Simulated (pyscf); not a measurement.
Elementary routes open to HO–GeH₃ in the gas phase (singlet surface):
A. germylene (GeH₂) [singlet] + water (H₂O) (Ge–O, Ge–H broken; H–O formed)
B. O=GeH₂ + hydrogen (H₂) (H–O, Ge–H broken; H–H formed)
C. HO–GeH: [singlet] + hydrogen (H₂) (Ge–H, Ge–H broken; H–H formed)

Single points on ωB97X-D3(BJ)/def2-SVP structures (PySCF, gas phase).

### Question
Rank the routes by free-energy barrier at 600 K, lowest first, for ωB97M-D3(BJ)/def2-TZVP energies (ideal gas, 1 atm, RRHO with modes under 100 cm⁻¹ raised to 100, one conformer, R ln 2 for chiral ones without a mode under 150 cm⁻¹).

### Answer
C (2.48 eV), A (2.57 eV), B (3.33 eV)

Route C is the fastest of these, ahead of the next by 0.09 eV. The most stable products are those of C (ΔG = +0.26 eV), so kinetics and thermodynamics agree. At 1200 K C is still the fastest. A: On the product side the descent ends in an adduct with a Ge–O contact, 0.72 eV under the separated species and 1.43 eV under the saddle at ωB97X-D3(BJ)/def2-TZVP. Only these routes are compared; each barrier is that of the saddle found, and lower ones may exist. Elements up to Kr have no core potential and no relativistic terms here.
